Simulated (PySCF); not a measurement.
# Nonlinear optical response: `[H]/N=C\OCC`, C$_{3}$H$_{7}$NO

Geometry:
```csv
atom,x (Å),y (Å),z (Å)
C1,-1.810,0.284,0.002
C2,-0.412,-0.309,0.072
O3,0.531,0.733,-0.148
C4,1.743,0.666,0.422
N5,2.300,-0.215,1.110
H6,-2.549,-0.501,0.137
H7,-1.937,1.032,0.781
H8,-1.965,0.758,-0.963
H9,-0.276,-1.082,-0.695
H10,-0.252,-0.761,1.060
H11,2.295,1.575,0.202
H12,1.764,-1.061,1.288
```

Method: quadratic response wB97X-D/aug-cc-pVDZ first hyperpolarisability, Taylor convention, gas phase in PySCF. Geometry: GFN2-xTB, dihedral held. The dihedral C1–C2–O3–C4 is held at 150°.

Task: What is the first hyperpolarisability, and how does it disperse?

Result: In au, Taylor convention; the vector part is βᵢ = ⅓ Σⱼ (βᵢⱼⱼ + βⱼᵢⱼ + βⱼⱼᵢ); β∥ is 3/5 of the vector part along the dipole, the dipole points from − to +:
```tsv
process	λ (nm)	β vector norm	β∥	β HRS	depolarisation ratio
static β(0;0,0)	∞	65.4	16.3	36.9	2.64
second harmonic β(−2ω;ω,ω)	1907	68.5	17.5	38.5	2.65
Pockels β(−ω;ω,0)	1907	66.4	16.7	–	–
second harmonic β(−2ω;ω,ω)	1064	76.2	20.5	42.5	2.68
Pockels β(−ω;ω,0)	1064	68.7	17.6	–	–
```

Task: Which lowest excitations, dipole and polarisabilities go with it?

Result: S1 6.53 eV (f = 0.007); S2 7.18 eV (f = 0.041); S3 7.27 eV (f = 0.028); dipole 2.85 D; isotropic α 51.6 au static, 51.7 au at 1907 nm, 51.9 au at 1064 nm, 52.0 au at 953.5 nm, 53.2 au at 532 nm.

Run time: the PySCF run behind this (12 atoms in its input) took 26 s on one thread of Arm Neoverse V1, with a peak memory of 0.6 GiB. The host was shared with other jobs, which can slow a run.
